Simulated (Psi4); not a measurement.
**H2S2 (SMILES SS): HSE06/def2-TZVPP**

What is the energy change on altering one bond length of H2S2 at HSE06/def2-TZVPP? The job is set up through a Python script.

Program for the calculation: Psi4 1.11.

**1. The molecule**

H2S2 has 4 atoms, charge 0, and is taken as a singlet. SMILES: `SS`. The coordinates come from a PBE0-D4/def2-TZVP relaxation.

Bond lengths: S1–S2 2.046 Å, S1–H3 1.347 Å, S2–H4 1.347 Å. Angles: S1–S2–H4 98.6°, S2–S1–H3 98.6°.

**2. The energy at HSE06/def2-TZVPP**

job.py reads:

```python
import psi4

psi4.set_memory('2200 MB')
psi4.set_num_threads(1)
psi4.set_output_file('output.dat', False)

mol = psi4.geometry("""
0 1
S
S 1 2.04584
H 1 1.346721 2 98.63407
H 2 1.346729 1 98.63403 3 -90.49341
units angstrom
symmetry c1
no_reorient
no_com
""")

psi4.set_options({
    'reference': 'rks',
    'puream': True,
    'e_convergence': 1e-09,
    'd_convergence': 1e-08,
    'scf_type': 'pk',
    'dft_radial_points': 99,
    'dft_spherical_points': 590,
})

E, wfn = psi4.energy('hse06/def2-TZVPP', molecule=mol, return_wfn=True)
print(f'hse06/def2-TZVPP energy: {E:.10f} Eh')
```

On the command line:

```console
$ python job.py
```

output.dat:

```text
[...]
  Running in c1 symmetry.
[...]
  Nuclear repulsion =   85.443141699956286
[...]
  Multiplicity = 1
[...]
  Nalpha       = 17
  Nbeta        = 17
[...]
    Number of basis functions: 112
[...]
   @RKS iter   1:  -797.31026135247555   -9.86596e-02   4.26545e-03 DIIS/ADIIS
[...]
   @RKS iter  10:  -797.36720681409406    9.09495e-13   1.17293e-09 DIIS
[...]
    Orbital Energies [Eh]
    ---------------------
    Doubly Occupied:
       1A    -89.043156     2A    -89.043155     3A     -8.013158
       4A     -8.013073     5A     -5.949330     6A     -5.949069
       7A     -5.945258     8A     -5.945204     9A     -5.939361
      10A     -5.939361    11A     -0.815010    12A     -0.672197
      13A     -0.455517    14A     -0.407289    15A     -0.357886
      16A     -0.262869    17A     -0.261643
[...]
  @RKS Final Energy:  -797.36720681409406
   => Energetics <=
    Nuclear Repulsion Energy =             85.4431416999562856
    One-Electron Energy =               -1271.2921779929549757
    Two-Electron Energy =                 428.1918830365467556
    DFT Exchange-Correlation Energy =     -39.7100535576420413
    Empirical Dispersion Energy =           0.0000000000000000
    VV10 Nonlocal Energy =                  0.0000000000000000
    Total Energy =                       -797.3672068140940610
[...]
 Multipole Moments:
 ------------------------------------------------------------------------------------
     Multipole            Electronic (a.u.)      Nuclear  (a.u.)        Total (a.u.)
 ------------------------------------------------------------------------------------
 L = 1.  Multiply by 2.5417464519 to convert [e a0] to [Debye]
 Dipole X            :         -0.8649294            1.2089474            0.3440180
 Dipole Y            :         -0.8575051            1.1985737            0.3410686
 Dipole Z            :         -0.0000011            0.0000002           -0.0000009
 Magnitude           :                                                    0.4844339
[...]
```

Standard output:

```text
hse06/def2-TZVPP energy: -797.3672068141 Eh
```

It took 30 s on 1 thread of AMD EPYC 7R43 (Zen 3), shared host; peak memory 0.95 GiB.

**3. The distorted shape**

run.py reads:

```python
import psi4

psi4.set_memory(2200000000)
psi4.set_num_threads(1)
psi4.core.set_output_file('h2s2.out', False)

geom = psi4.geometry("""
S      1.328082    -0.708163     1.093327
S      0.603822     1.202607     0.993997
H      0.318182    -1.271543     1.783517
H     -0.619290     1.020250    -1.090950
symmetry c1
no_reorient
no_com
""")

psi4.set_options({
    'basis': 'def2-TZVPP',
    'puream': True,
    'e_convergence': 1e-09,
    'd_convergence': 1e-08,
    'scf_type': 'pk',
    'dft_radial_points': 99,
    'dft_spherical_points': 590,
})

e, wfn = psi4.energy("hse06", molecule=geom, return_wfn=True)
psi4.oeprop(wfn, "MAYER_INDICES", "QUADRUPOLE", "WIBERG_LOWDIN_INDICES", title="HSE06")
print(f'total energy {e:.8f} hartree = {e * 27.211386:.5f} eV')
for k, v in sorted(psi4.core.scalar_variables().items()):
    print(f'{k:45s} {v:18.10f}')
```

On the command line:

```console
$ python run.py
```

h2s2.out:

```text
[...]
  Running in c1 symmetry.
[...]
  Nuclear repulsion =   81.868102922887644
[...]
  Multiplicity = 1
[...]
  Nalpha       = 17
  Nbeta        = 17
[...]
    Number of basis functions: 112
[...]
   @RKS iter   1:  -797.10876552977095   -1.44579e-01   4.86603e-03 ADIIS/DIIS
[...]
   @RKS iter  13:  -797.24667062632363   -3.16049e-11   8.32221e-09 DIIS
[...]
    Orbital Energies [Eh]
    ---------------------
    Doubly Occupied:
       1A    -89.070403     2A    -89.068788     3A     -8.037428
       4A     -8.034709     5A     -5.972712     6A     -5.970422
       7A     -5.969079     8A     -5.968906     9A     -5.965201
      10A     -5.959804    11A     -0.815177    12A     -0.652080
      13A     -0.443360    14A     -0.373915    15A     -0.346789
      16A     -0.262946    17A     -0.253356
[...]
  @RKS Final Energy:  -797.24667062632363
   => Energetics <=
    Nuclear Repulsion Energy =             81.8681029228876440
    One-Electron Energy =               -1263.6868251109679022
    Two-Electron Energy =                 424.1506664801609077
    DFT Exchange-Correlation Energy =     -39.5786149184042699
    Empirical Dispersion Energy =           0.0000000000000000
    VV10 Nonlocal Energy =                  0.0000000000000000
    Total Energy =                       -797.2466706263236347
[...]
 Multipole Moments:
 ------------------------------------------------------------------------------------
     Multipole            Electronic (a.u.)      Nuclear  (a.u.)        Total (a.u.)
 ------------------------------------------------------------------------------------
 L = 1.  Multiply by 2.5417464519 to convert [e a0] to [Debye]
 Dipole X            :        -57.9566779           57.8432997           -0.1133782
 Dipole Y            :        -14.9699572           14.4749450           -0.4950123
 Dipole Z            :        -64.1622869           64.4202931            0.2580062
 Magnitude           :                                                    0.5696130
 L = 2.  Multiply by 1.3450342976 to convert [e a0^2] to [Debye ang]
 Quadrupole XX       :       -144.7819192          123.3417395          -21.4401798
 Quadrupole XY       :         15.5749046          -15.9477335           -0.3728290
[...]
```

On the terminal:

```text
total energy -797.24667063 hartree = -21694.18689 eV
CURRENT ENERGY                                   -797.2466706263
CURRENT REFERENCE ENERGY                         -797.2466706263
DD SOLVATION ENERGY                                 0.0000000000
DFT FUNCTIONAL TOTAL ENERGY                      -797.2466706263
DFT TOTAL ENERGY                                 -797.2466706263
DFT VV10 ENERGY                                     0.0000000000
DFT XC ENERGY                                     -39.5786149184
GRID ELECTRONS ALPHA                               16.9999999437
GRID ELECTRONS BETA                                16.9999999437
GRID ELECTRONS TOTAL                               33.9999998874
NUCLEAR REPULSION ENERGY                           81.8681029229
ONE-ELECTRON ENERGY                             -1263.6868251110
PCM POLARIZATION ENERGY                             0.0000000000
PE ENERGY                                           0.0000000000
SCF ITERATION ENERGY                             -797.2466706263
SCF ITERATIONS                                     13.0000000000
SCF TOTAL ENERGY                                 -797.2466706263
TWO-ELECTRON ENERGY                               424.1506664802
XC GRID RADIAL POINTS                              99.0000000000
XC GRID SPHERICAL POINTS                          590.0000000000
XC GRID TOTAL POINTS                           221179.0000000000
```

Wall time 35 s (1 thread of AMD EPYC 7R43 (Zen 3), shared host); peak memory 0.94 GiB.

**4. Outcome**

Level: HSE06/def2-TZVPP.

```
                                                         quantity          value
                                        first shape: total energy  -797.36721 Eh
                                       first shape: dipole moment         1.23 D
                                         first shape: HOMO energy       -7.12 eV
                                         first shape: LUMO energy       -1.28 eV
                                       first shape: HOMO–LUMO gap        5.84 eV
                                    distorted shape: total energy  -797.24667 Eh
                                   distorted shape: dipole moment         1.45 D
                                     distorted shape: HOMO energy       -6.89 eV
                                     distorted shape: LUMO energy       -4.36 eV
                                   distorted shape: HOMO–LUMO gap        2.54 eV
energy change with the S2–H4 bond stretched from 1.347 to 2.424 Å       3.280 eV
```

In words: One bond (distorted shape) is far stretched, which a spin-restricted single reference describes badly; a broken-symmetry solution may lie lower. With the S2–H4 bond stretched from 1.347 to 2.424 Å the energy rises by 3.28 eV (76 kcal/mol). The first shape isn't relaxed at this level, so the change isn't measured from a minimum. A restricted reference can't describe the breaking bond well at this length.
